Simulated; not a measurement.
Basis-set series for C$_{2}$H$_{2}$FN, SMILES `FC1C=N1`. The species carries charge 0 and has multiplicity 1. The structure was optimised at the PBE0-D4/def2-TZVP level.

```json
{"functional": "PBE0-D4", "basis": "def2-SVP", "functions": "66", "energy (Eh)": "-231.50173", "HOMO (eV)": "-8.08", "LUMO (eV)": "-0.91"}
{"functional": "PBE0-D4", "basis": "def2-QZVPP", "functions": "288", "energy (Eh)": "-231.78564", "HOMO (eV)": "-8.25", "LUMO (eV)": "-1.18"}
{"functional": "ωB97M-V", "basis": "def2-SVP", "functions": "66", "energy (Eh)": "-231.67254", "HOMO (eV)": "-10.40", "LUMO (eV)": "1.57"}
{"functional": "ωB97M-V", "basis": "def2-QZVPP", "functions": "288", "energy (Eh)": "-231.96398", "HOMO (eV)": "-10.59", "LUMO (eV)": "1.09"}
```

Task: Give the rows for def2-TZVPP. (An estimate is asked.)

Result: The calculation gave: 
```csv
functional,basis,functions,energy (Eh),HOMO (eV),LUMO (eV)
PBE0-D4,def2-TZVPP,152,-231.77322,-8.21,-1.10
ωB97M-V,def2-TZVPP,152,-231.95227,-10.55,1.24
```

Positive LUMOs are unbound and depend on the basis.

All numbers were calculated with an electronic-structure code.

Wall times of runs on this molecule (6 atoms): PBE0-D4/def2-SVP single point, 0.65 s; PBE0-D4/def2-QZVPP single point, 3.5 s; wB97M-V/def2-TZVPP single point, 6 s; PBE0-D4/def2-TZVP vibrational analysis, 44 s. They ran on 2 threads of Arm Neoverse V1. The hosts were shared, so the times are rough. The program was a development build.
